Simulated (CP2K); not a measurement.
# C2H3ClS (SMILES C=C(S)Cl) at MNDOD

Aim: the vertical electron affinity of C2H3ClS at MNDOD, from 2 runs. 

Program for the calculation: CP2K 2026.2.

2 further runs of the same task are left out: 2 set aside as unsound or not needed.

## Step 1: The system as given

C2H3ClS has 7 atoms, charge 0, and is taken as a singlet. SMILES: `C=C(S)Cl`. Geometry: relaxed at GFN2-xTB. This is one conformer, not always the lowest.

Bond lengths: C1–C2 1.323 Å, C2–S3 1.769 Å, C2–Cl4 1.731 Å, C1–H5 1.075 Å, C1–H6 1.074 Å, S3–H7 1.330 Å. Angles: C1–C2–S3 122.2°, C1–C2–Cl4 122.1°, S3–C2–Cl4 115.7°, C2–C1–H5 120.1°, C2–C1–H6 121.9°, C2–S3–H7 96.2°, H5–C1–H6 117.9°.

## Step 2: Energy and forces at MNDOD

Input file qs.inp:

```
&GLOBAL
   PROJECT_NAME qs
   RUN_TYPE ENERGY_FORCE
   PRINT_LEVEL MEDIUM
&END GLOBAL

&FORCE_EVAL
   METHOD QUICKSTEP
   &DFT
      CHARGE 0
      MULTIPLICITY 1
      # Quickstep
      &QS
         METHOD MNDOD
         EPS_DEFAULT 1.0E-10
         &SE
            &COULOMB
               CUTOFF [angstrom] 50
               RC_RANGE [angstrom] 0
            &END COULOMB
            &EXCHANGE
               CUTOFF [angstrom] 50
               RC_RANGE [angstrom] 0
            &END EXCHANGE
         &END SE
      &END QS
      # cluster boundary conditions
      &POISSON
         PERIODIC NONE
         POISSON_SOLVER ANALYTIC
      &END POISSON
      # SCF settings
      &SCF
         SCF_GUESS ATOMIC
         EPS_SCF 1.0E-06
         MAX_SCF 30
         &OT ON
            MINIMIZER DIIS
            PRECONDITIONER FULL_SINGLE_INVERSE
         &END OT
         &OUTER_SCF
            EPS_SCF 1.0E-06
            MAX_SCF 10
         &END OUTER_SCF
      &END SCF
      &PRINT
         &MOMENTS
            PERIODIC F
            REFERENCE COM
            MAX_MOMENT 1
         &END MOMENTS
         &MO_CUBES
            NLUMO 5
            NHOMO -1
            WRITE_CUBE F
         &END MO_CUBES
         &HIRSHFELD OFF
         &END HIRSHFELD
      &END PRINT
   &END DFT
   &SUBSYS
      &CELL
         ABC [angstrom] 15.3 15.1 14.8
         PERIODIC NONE
      &END CELL
      &COORD
         SCALED T
         C    0.44606699   0.56748874   0.53216791
         C    0.49515458   0.50037351   0.50514696
         S    0.58606830   0.46270464   0.56817601
         Cl   0.47437614   0.44375364   0.40574223
         H    0.46083431   0.60123775   0.59425777
         H    0.39083366   0.59000993   0.49370845
         H    0.60916634   0.39876225   0.51119493
      &END COORD
   &END SUBSYS
   &PRINT
      &FORCES ON
      &END FORCES
   &END PRINT
&END FORCE_EVAL
```

Launch:

```sh
$ OMP_NUM_THREADS=1 cp2k.psmp -i qs.inp -o qs.out
```

The program printed:

```text
CP2K| version string:                                       CP2K version 2026.2
[...]
 GLOBAL| Method name                                                        CP2K
[...]
 GLOBAL| Run type                                                   ENERGY_FORCE
[...]
                             - Atoms:                                          7
[...]
                             - Spherical basis functions:                     29
[...]
 Number of electrons:                                                         24
[...]
     1 OT DIIS     0.80E-01    0.0     0.27173961       -24.2307622801 -2.42E+01
[...]
     9 OT DIIS     0.80E-01    0.0     0.00000080       -27.5913457745 -5.74E-11
  *** SCF run converged in     9 steps ***
  Core-core repulsion energy [eV]:                           1338.64633018705649
  Core Hamiltonian energy [eV]:                             -1201.26844606108352
  Two-electron integral energy [eV]:                        -1776.35317023140669
  Electronic energy [eV]:                                   -2089.44503117678642
  Total energy [eV]:                                         -750.79870098973015
  Atomic reference energy [eV]:                               751.43280224855539
  Heat of formation [kcal/mol]:                                14.62272356796245
[...]
 SE_DIPOLE| Moment [Debye]          0.08226808      -0.42936296      -0.43710858
 SE_DIPOLE| Derivative [a.u.]       0.00000000       0.00000000       0.00000000
 *** WARNING in qs_scf_post_se.F:140 :: Printing of MO cube files not ***
 *** implemented for Semi-Empirical method.                           ***
 ENERGY| Total FORCE_EVAL ( QS ) energy [hartree]            -27.591345774586827
 FORCES| Atomic forces [hartree/bohr]
 FORCES|   Atom     x               y               z               |f|
 FORCES|      1 -1.54396826E-02  1.67722791E-02  3.18658603E-03   2.30184161E-02
 FORCES|      2  3.08113781E-02 -2.64932397E-02  3.00326554E-03   4.07461946E-02
 FORCES|      3 -7.80176307E-03 -1.51277782E-03 -1.13672981E-02   1.38698042E-02
 FORCES|      4 -4.55647288E-03 -2.56540329E-03 -8.64513885E-03   1.01035224E-02
 FORCES|      5 -3.45580263E-03  1.18196426E-02  1.09523163E-02   1.64802838E-02
 FORCES|      6 -1.20655806E-02  9.41765030E-03 -2.41169980E-03   1.54947304E-02
 FORCES|      7  1.25079237E-02 -7.43815126E-03  5.28196889E-03   1.54813903E-02
 FORCES| Sum    -1.38777878E-17  6.93889390E-16  6.52256027E-16
 FORCES| Total atomic force                                       9.52424802E-16
[...]
```

Wall time 0.52 s (1 thread of Arm Neoverse V1, shared host).

## Step 3: The doublet anion at the same level

Input file qs.inp:

```
&FORCE_EVAL
 METHOD QUICKSTEP
 &DFT
  CHARGE -1
  MULTIPLICITY 2
  UKS T
  &QS
   METHOD MNDOD
   EPS_DEFAULT 1.0E-10
   &SE
    &COULOMB
     CUTOFF [angstrom] 50
     RC_RANGE [angstrom] 0
    &END
    &EXCHANGE
     CUTOFF [angstrom] 50
     RC_RANGE [angstrom] 0
    &END
   &END
  &END
  &POISSON
   PERIODIC NONE
   POISSON_SOLVER ANALYTIC
  &END
  &SCF
   SCF_GUESS ATOMIC
   EPS_SCF 1.0E-06
   MAX_SCF 30
   &OT ON
    MINIMIZER DIIS
    PRECONDITIONER FULL_ALL
   &END
   &OUTER_SCF
    EPS_SCF 1.0E-06
    MAX_SCF 5
   &END
  &END
  &PRINT
   &MOMENTS
    PERIODIC F
    REFERENCE COM
    MAX_MOMENT 1
   &END
   &MO_CUBES
    NLUMO 5
    NHOMO -1
    WRITE_CUBE F
   &END
   &HIRSHFELD OFF
   &END
  &END
 &END
 &SUBSYS
  &CELL
   ABC [angstrom] 15.3 15.1 14.8
   PERIODIC NONE
  &END
  &COORD
   SCALED T
   C    0.44606699   0.56748874   0.53216791
   C    0.49515458   0.50037351   0.50514696
   S    0.58606830   0.46270464   0.56817601
   Cl   0.47437614   0.44375364   0.40574223
   H    0.46083431   0.60123775   0.59425777
   H    0.39083366   0.59000993   0.49370845
   H    0.60916634   0.39876225   0.51119493
  &END
 &END
 &PRINT
  &FORCES ON
  &END
 &END
&END

&GLOBAL
 PROJECT_NAME qs
 RUN_TYPE ENERGY_FORCE
 PRINT_LEVEL MEDIUM
&END
```

Launch:

```sh
$ OMP_NUM_THREADS=1 cp2k.psmp -i qs.inp > qs.out 2>&1
```

The program printed:

```text
CP2K| version string:                                       CP2K version 2026.2
[...]
 GLOBAL| Method name                                                        CP2K
[...]
 GLOBAL| Run type                                                   ENERGY_FORCE
[...]
                             - Atoms:                                          7
[...]
                             - Spherical basis functions:                     29
[...]
 Number of electrons:                                                         13
[...]
     1 OT DIIS     0.15E+00    0.0     0.13451678       -24.3253108844 -2.43E+01
[...]
    18 OT DIIS     0.15E+00    0.0     0.00000072       -27.5965300338 -1.47E-09
  *** SCF run converged in    18 steps ***
  Core-core repulsion energy [eV]:                           1338.64633018705649
  Core Hamiltonian energy [eV]:                             -1236.87683429550202
  Two-electron integral energy [eV]:                        -1705.41853549799362
  Electronic energy [eV]:                                   -2089.58610204449906
  Total energy [eV]:                                         -750.93977185744234
  Atomic reference energy [eV]:                               751.43280224855539
  Heat of formation [kcal/mol]:                                11.36955181765117
[...]
 SE_DIPOLE| Moment [Debye]         -1.63339927       2.12374251       0.77222172
 SE_DIPOLE| Derivative [a.u.]       0.00000000       0.00000000       0.00000000
 *** WARNING in qs_scf_post_se.F:140 :: Printing of MO cube files not ***
 *** implemented for Semi-Empirical method.                           ***
 ENERGY| Total FORCE_EVAL ( QS ) energy [hartree]            -27.596530033891579
 FORCES| Atomic forces [hartree/bohr]
 FORCES|   Atom     x               y               z               |f|
 FORCES|      1 -5.12488390E-02  6.49412605E-02  2.19864904E-02   8.55991622E-02
 FORCES|      2  6.58275167E-02 -6.57239678E-02 -5.70145984E-03   9.31955392E-02
 FORCES|      3 -9.56244593E-03 -1.95233286E-03 -1.36863081E-02   1.68097295E-02
 FORCES|      4 -4.55312065E-03 -8.55777282E-03 -1.61132566E-02   1.88043459E-02
 FORCES|      5 -3.75277153E-03  1.12081855E-02  9.83413417E-03   1.53758548E-02
 FORCES|      6 -1.10423045E-02  9.20524311E-03 -1.39416385E-03   1.44434304E-02
 FORCES|      7  1.43319650E-02 -9.12061566E-03  5.07456388E-03   1.77296940E-02
 FORCES| Sum     6.80011603E-16  3.88578059E-16  5.82867088E-16
 FORCES| Total atomic force                                       9.76290290E-16
[...]
```

Run time: 1 s. Hardware: 1 thread of Arm Neoverse V1, shared host.

## Step 4: What came out

Level: MNDOD.

| quantity | value |
| --- | --- |
| singlet C2H3ClS: total energy | -27.59135 Eh |
| singlet C2H3ClS: dipole moment | 0.62 D |
| singlet C2H3ClS: heat of formation at this unrelaxed shape | 14.6 kcal/mol |
| singlet C2H3ClS: largest force on an atom | 2.095 eV/Å |
| doublet anion: total energy | -27.59653 Eh |
| doublet anion: heat of formation at this unrelaxed shape | 11.4 kcal/mol |
| doublet anion: largest force on an atom | 4.792 eV/Å |
| vertical electron affinity (to the doublet anion) | 0.141 eV |

In words: At fixed nuclei the extra electron is bound by 0.14 eV (3.3 kcal/mol). The largest force (singlet C2H3ClS) is 2.10 eV/Å: the shape isn't a stationary point for this species at this level. A minimal valence basis can't be trusted even for the sign of an electron affinity.
